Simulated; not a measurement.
We consider hcp Ti, described by r²SCAN (PAW).

Numerical settings: plane-wave cutoff 600 eV, 24×24×14 k mesh (along the axes of the cell as run), Fermi–Dirac smearing of width 0.032 eV, no spin polarisation, scalar-relativistic PAW data made under PBE.

Computed at the level's own relaxed cell.

Hill averages of the elastic tensor: K = 117.1 GPa, G = 51.9 GPa. Volume 17.309 Å³/atom, mean atomic mass 47.867 u.

Problem. Work out the density, the sound velocities of a polycrystal and the elastic Debye temperature, and Pugh's ratio at this level.

Solution. ρ = 1.66054 × 47.867/17.309 = 4.592 g/cm³. v_l = √[(K + 4G/3)/ρ] = 6.370 km/s and v_t = √(G/ρ) = 3.362 km/s. The mean follows from 3/v_m³ = 1/v_l³ + 2/v_t³: v_m = 3.759 km/s. Θ_D = (ħ/k_B) v_m (6π²/V)^(1/3) = 76.38 K Å s/km × 3.759 × 1.5068 Å⁻¹ = 433 K, counting all atoms of the cell. K/G = 2.26, to be set beside Pugh's rough bound of 1.75 between brittle and ductile metals.
